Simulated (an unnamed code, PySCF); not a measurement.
Pulling on the N1–H2 bond in NH3 (SMILES N) (multiplicity 1 held, fragments rigid). Energies count from the point at 1.014 Å.
Geometry at that point (charge 0, multiplicity 1):
```csv
atom,x (Å),y (Å),z (Å)
N,0.0004,-0.0009,0.1116
H,-0.5856,-0.7374,-0.2646
H,-0.3489,0.8782,-0.2523
H,0.9319,-0.1345,-0.2646
```

U- levels take the lowest unrestricted solution at each point, which mixes spins at long bonds. Active spaces are followed from a long bond inwards. Curves can end on different states.

Cores are frozen in the correlated methods. Rows in 3-21G, 6-31G* carry no dispersion term and start afresh at each structure (6-31G* with six Cartesian d functions). MP2/6-31G* freezes PySCF's default core.

Programs: unnamed code; PySCF for 3-21G rows, 6-31G* rows.

Other levels give for the energy at R = 3.243 Å: U-PBE/cc-pVTZ 4.897; U-B3LYP/cc-pVTZ 4.874; U-wB97X-V/cc-pVTZ 4.931; FIC-MRCISD+Q on CASSCF(2,2)/cc-pVTZ 4.852 eV.

Common cheap choices:

```tsv
level	energy at R = 3.243 Å (eV)
R-HF/3-21G	9.349
R-HF/6-31G*	9.015
U-HF/6-31G*	3.490
R-B3LYP/6-31G*	6.815
R-MP2/6-31G*	5.866
```

Doubts at one or more of the structures used: a restricted determinant that unrestricted orbitals would lower (R-HF/3-21G, R-HF/6-31G*, R-B3LYP/6-31G*, R-MP2/6-31G*); a spin-contaminated determinant (U-HF/6-31G*, U-PBE/cc-pVTZ, U-B3LYP/cc-pVTZ, U-wB97X-V/cc-pVTZ).
